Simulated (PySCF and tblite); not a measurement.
Results of a calculation; reference values are marked as such.
System: C₄H₇O (charge +1), numbered as in [CH2:1]=[CH:2][CH+:3][O:4][CH3:5].

Motion: rotation about the C2–C3 bond (torsion C1–C2–C3–O4 from 180° to 360°, rising). GFN2-xTB gives an electronic barrier of 10.9 kcal/mol and a reaction energy of 1.5 kcal/mol.

The ion is treated without a counter-ion.

(1) What does PBE0/pcSseg-1 + D3(BJ) give on B3LYP-D3(BJ)/def2-SVP geometries?

(2) And the level of the geometries itself, B3LYP-D3(BJ)/def2-SVP?

Programs: tblite and PySCF.

Results:

(1) A barrier of 16.5 kcal/mol, 5.6 above the tight-binding barrier (from unrounded values), a reaction energy of 2.2 kcal/mol and, with GFN2-xTB thermal terms, ΔG‡(298 K) = 15.8 kcal/mol and k = 30 s⁻¹ (2 equivalent paths).

(2) 17.2 kcal/mol.

Timing: the run behind this (12 atoms in its input) needed 95 s (wall time) on one thread of Arm Neoverse V1, with a peak memory of 0.57 GiB. The host was shared, so the time is rough.
